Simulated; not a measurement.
## Relative stability

The two ends of one reaction step of C$_{3}$H$_{7}$F, singlet (PBE0-D4/def2-TZVP).

A:

F1  (1.517, -1.950, 0.736)
C2  (0.165, 0.630, -0.177)
C3  (-0.754, -0.065, -1.119)
H4  (1.024, 1.129, -0.621)
C5  (0.016, 0.678, 1.145)
H6  (0.719, 1.210, 1.775)
H7  (-0.829, 0.205, 1.636)
H8  (1.110, -1.108, 0.753)
H9  (-1.583, -0.543, -0.593)
H10  (-1.165, 0.643, -1.845)
H11  (-0.220, -0.829, -1.690)
(Å)

B:

```xyz
11
angstrom
F 1.4866 -0.9371 -0.2441
C 0.5293 0.0785 -0.2174
C -0.6465 -0.3586 -1.0541
H 1.0080 0.9553 -0.6692
C 0.1815 0.3621 1.2221
H 1.0762 0.6266 1.7879
H -0.5248 1.1931 1.2849
H -0.2760 -0.5165 1.6828
H -1.1137 -1.2454 -0.6194
H -1.3934 0.4371 -1.1033
H -0.3273 -0.5952 -2.0703
```

Computed with an electronic-structure code (basis: def2-TZVPP); correlated methods freeze the cores. B3LYP uses VWN-RPA correlation.

Question: Which structure is lower at CCSD(T), and by how much? (To be estimated.)

Answer: The calculation gives: B, by 12.58 kcal/mol (electronic energy, against the other). By their contacts, A is a complex of C₃H₆ (C=CC) + HF and B is C₃H₇F (CC(C)F).

All methods give the same order:

```tsv
method	E(B) − E(A) (kcal/mol)
SPW92	-18.40
PBE-D4	-13.12
BLYP-D4	-9.91
r2SCAN-D4	-15.32
B97M-V	-15.73
PBE0-D4	-15.43
B3LYP-D4	-12.28
r2SCAN0-D4	-16.46
BHLYP-D4	-15.17
CAM-B3LYP-D4	-15.22
wB97X-V	-17.31
wB97M-V	-14.66
B2PLYP	-12.49
PBE-QIDH	-15.97
RPA on PBE	-13.78
HF	-15.19
MP2	-11.98
CCSD	-13.43
CCSD(T)	-12.58
```

No T1 diagnostic of these runs exceeds 0.010.

For scale, one of the runs: CCSD(T)/def2-TZVPP, 222 basis functions, launched by `dft run in.yaml --threads 4 --pin off --events-out ev --progress --plain --max-ram 9574MiB`. The run took 49 s on 4 CPU threads of an Intel Xeon Platinum 8259CL (shared host), with 3.8 GiB of host memory at its peak.
